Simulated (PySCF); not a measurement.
Constitutional and geometric isomers with formula C3H9N. Isolated molecules, 0 K electronic values unless said otherwise. One relaxed conformer stands for each flexible species; it need not be the lowest. Strings in code marks are SMILES.

Level of theory: PBE0-D3(BJ)/def2-TZVP (PySCF 2.14.0). 

```tsv
species	HOMO–LUMO gap (eV)	HOMO (eV)
`CN(C)C`	7.33	-6.15
`CNCC` (C–C–N–C torsion 64°)	7.45	-6.25
`C(CN)C`	7.88	-6.76
`CC(C)N`	7.84	-6.82
```
